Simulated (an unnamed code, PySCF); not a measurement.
Species: B, net charge 0, doublet state.

Total electronic energies in hartree. Cores are frozen in the correlated levels unless marked. UHF or UKS for open shells. Spin-orbit coupling is left out. Non-relativistic. CBS(X,Y): correlation extrapolated as X^-3; Hartree-Fock from the larger set (for Q and 5 zeta extrapolated as (X+1)exp(-9√X)). The bracket is a focal-point correction in the basis named.

| level | program | energy (Eh) |
|---|---|---|
| TPSSh/def2-TZVPD | PySCF | -24.66560 |
| r2SCAN0/def2-TZVPD | unnamed code | -24.63900 |
| PBE-QIDH/def2-TZVPD | unnamed code | -24.61341 |
| SCS-MP2/aug-cc-pVQZ | unnamed code | -24.58671 |
| CCSD/cc-pwCVTZ | unnamed code | -24.59775 |
| CCSD/aug-cc-pVQZ | unnamed code | -24.59948 |
| CCSD/CBS(def2-TZVPP,def2-QZVPP) | unnamed code | -24.6007 |
| RI-MP2/CBS(def2-TZVPP,def2-QZVPP)+[CCSD(T)-MP2]/def2-SVP | unnamed code | -24.6040 |
| CCSD(T)/CBS(cc-pVQZ,cc-pV5Z) | unnamed code | -24.6022 |

Totals of different functionals don't rank their quality; only differences between species are comparable.

The unnamed code is a quantum-chemistry and plane-wave program.
